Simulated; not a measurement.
# MgF2 (SMILES [F][Mg][F]): levels of theory compared

Wanted: a comparison of 6 runs (B3LYP/STO-3G, UPBE/STO-3G, UPBE0/STO-3G, r2SCAN0/STO-3G, CCSDT/STO-3G, FCI/STO-3G) of MgF2. 

Program for the calculation: unnamed code.

38 further runs of the same task are left out: 6 that didn't finish, 32 set aside as unsound or not needed.

### Step 1. The system as given

The species is MgF2 (3 atoms), meant as a singlet with charge 0. As SMILES, `[F][Mg][F]`. The F2–Mg1 distance was set to 2.122 Å, away from the relaxed value.

Bond lengths: Mg1–F2 2.122 Å, Mg1–F3 1.698 Å. Angles: F2–Mg1–F3 177.8°.

### Step 2. A single-point energy at B3LYP/STO-3G (run 1)

File in.yaml:

```yaml
crystal:
  periodic: [false, false, false]
  atoms:
    - {symbol: Mg, position_ang: [-0.021443, -0.009737, -0.424462]}
    - {symbol: F, position_ang: [-0.006380, -0.014050, 1.697180]}
    - {symbol: F, position_ang: [0.021797, 0.025503, -2.121382]}
basis:
  gaussian:
    orbitals: STO-3G
hamiltonian:
  xc: {name: B3LYP}
accuracy: high
```

Run with:

```sh
$ dft run in.yaml --threads 1 --pin off --max-ram 2610MiB --events-out events.jsonl --progress --plain --runs-dir runs
```

The log of the run:

```text
Warning: RAYON_NUM_THREADS=1 ignored (pool sized by the plan → 1); use --threads N
Functional definition: B3LYP
  name "B3LYP"
  parameter a0 = 0.2
  parameter ax = 0.72
  parameter ac = 0.81
  exchange = (1 - a0 - ax)*slater_x + ax*b88_x + a0*exact_x
  correlation = (1 - ac)*vwn_rpa_c + ac*lyp_c
318 factors; integrals over basis functions are off by at most 2.2e-7 eV
mean field evaluation 1: about -10724.5665 eV, gradient 3.2e1 eV
mean field evaluation 2: about -10651.8365 eV, gradient 1.9e2 eV
mean field evaluation 4: about -10728.9839 eV, gradient 1.5e1 eV
mean field evaluation 8: about -10729.9145 eV, gradient 2.1e-1 eV
mean field evaluation 16: about -10729.9147 eV, gradient 1.3e-5 eV
mean field -10729.91465520 eV, -394.3170905813 hartree, gradient 1.1e-9 eV, S^2 0.000000; 0 other end points of the search recorded, 0 dependent functions left out
reference -10729.91467562 eV, -394.3170913316 hartree; 15, 15 occupied and 4, 4 virtual orbitals, 318 factors
Total energy: -10729.91467562 eV, -394.3170913316 hartree
```

Wall time 1.1 s (1 thread of Arm Neoverse V1, shared host); peak memory 0.091 GiB.

### Step 3. A single-point energy at UPBE/STO-3G (run 2)

File input.yaml:

```yaml
crystal:
  periodic: [false, false, false]
  atoms:
    - symbol: Mg
      position_ang: [-0.021443, -0.009737, -0.424462]
    - symbol: F
      position_ang: [-0.006380, -0.014050, 1.697180]
    - symbol: F
      position_ang: [0.021797, 0.025503, -2.121382]
basis:
  gaussian:
    orbitals: STO-3G
magnetization:
  spin_polarized: true
hamiltonian:
  xc: pbe
accuracy: high
```

Run with:

```sh
$ dft run input.yaml --threads 1 --pin off --max-ram 2610MiB --events-out events.jsonl --progress --plain --runs-dir runs
```

The log of the run:

```text
Warning: RAYON_NUM_THREADS=1 ignored (pool sized by the plan → 1); use --threads N
Functional definition: PBE
  name "PBE"
  parameter kappa = 0.804
  parameter beta = 0.06672455060314922
  exchange = pbe_x(kappa = kappa, mu = beta*pi^2/3)
  correlation = pbe_c(beta = beta)
318 factors; integrals over basis functions are off by at most 2.2e-7 eV
mean field evaluation 1: about -10715.8716 eV, gradient 2.3e1 eV
mean field evaluation 2: about -10472.8764 eV, gradient 1.8e2 eV
mean field evaluation 4: about -10719.4051 eV, gradient 1.7e1 eV
mean field evaluation 8: about -10721.4320 eV, gradient 2.6e-1 eV
mean field evaluation 16: about -10721.3905 eV, gradient 1.4e-5 eV
mean field -10721.39052784 eV, -394.0038346785 hartree, gradient 2.7e-9 eV, S^2 0.000000; 0 other end points of the search recorded, 0 dependent functions left out
reference -10721.39052918 eV, -394.0038347280 hartree; 15, 15 occupied and 4, 4 virtual orbitals, 318 factors
Total energy: -10721.39052918 eV, -394.0038347280 hartree
```

It took 1.6 s on 1 thread of Arm Neoverse V1, shared host; peak memory 0.12 GiB.

Runs 3 to 5 aren't shown in full; the table further down has their settings and results.

### Step 4. The energy at FCI/STO-3G (run 6)

Edit in.yaml of step 2 so:

```diff
@@ -7,6 +7,4 @@
 basis:
-  gaussian:
-    orbitals: STO-3G
-hamiltonian:
-  xc: {name: B3LYP}
+  gaussian: {orbitals: STO-3G}
+correlation: {method: fci, frozen_orbitals: {F: 1, Mg: 1}}
 accuracy: high
```

Run with:

```sh
$ dft run in.yaml --threads 1 --pin off --max-ram 2610MiB --events-out events.jsonl --progress --plain --runs-dir runs
```

The log of the run:

```text
Warning: RAYON_NUM_THREADS=1 ignored (pool sized by the plan → 1); use --threads N
Functional definition: HF
  name "HF"
  exchange = exact_x
  correlation = 0
318 factors; integrals over basis functions are off by at most 2.2e-7 eV
mean field evaluation 1: about -10694.5149 eV, gradient 2.7e1 eV
mean field evaluation 2: about -10694.5367 eV, gradient 2.7e1 eV
mean field evaluation 4: about -10698.4121 eV, gradient 1.1e0 eV
mean field evaluation 8: about -10698.4154 eV, gradient 8.4e-4 eV
mean field -10698.41540313 eV, -393.1595144185 hartree, gradient 2.3e-8 eV, S^2 0.000000; 0 other end points of the search recorded, 0 dependent functions left out; unrestricted orbitals would lower it
mean field evaluation 16: about -10698.4265 eV, gradient 2.7e-1 eV
3 core orbitals not correlated: weight in the atoms' cores, before any rotation towards them, 1.000 or more for the frozen orbitals, at most 0.000 for the correlated occupied ones
reference -10698.41540313 eV, -393.1595144185 hartree; 12, 12 occupied and 4, 4 virtual orbitals, 318 factors
state -10700.89209256 eV, -393.2505310765 hartree
Total energy: -10700.89209256 eV, -393.2505310765 hartree
```

It took 5.7 s on 1 thread of Arm Neoverse V1, shared host; peak memory 0.21 GiB.

### Step 5. Overview of the runs

| run | level | frozen core orbitals | energy (Eh) | wall time |
| --- | --- | --- | --- | --- |
| 1 | B3LYP/STO-3G | – | -394.317091 | 1.1 s |
| 2 | UPBE/STO-3G | – | -394.003835 | 1.6 s |
| 3 | UPBE0/STO-3G | – | -394.063097 | 1.9 s |
| 4 | r2SCAN0/STO-3G | – | -394.238917 | 2.6 s |
| 5 | CCSDT/STO-3G | 3 | -393.250253 | 1.1 s |
| 6 | FCI/STO-3G | 3 | -393.250531 | 5.7 s |

### Step 6. Results

| quantity | value |
| --- | --- |
| run 6: total energy | -393.25053 Eh |
| run 6: correlation energy (3 core orbitals frozen) | -91.0 mEh |

**Reading.** Against full CI in this basis: CCSDT +0.3 mEh. Totals of different functionals can't be ranked against each other. In run 5 the log says that unrestricted orbitals would lower the reference, so the values rest on an unstable closed-shell determinant (other closed-shell runs at this shape may share the fault). In runs 1, 2, 3, 4, 5, 6 the basis is minimal, so the values are rough. All runs together took 14 s, the longest 5.7 s.
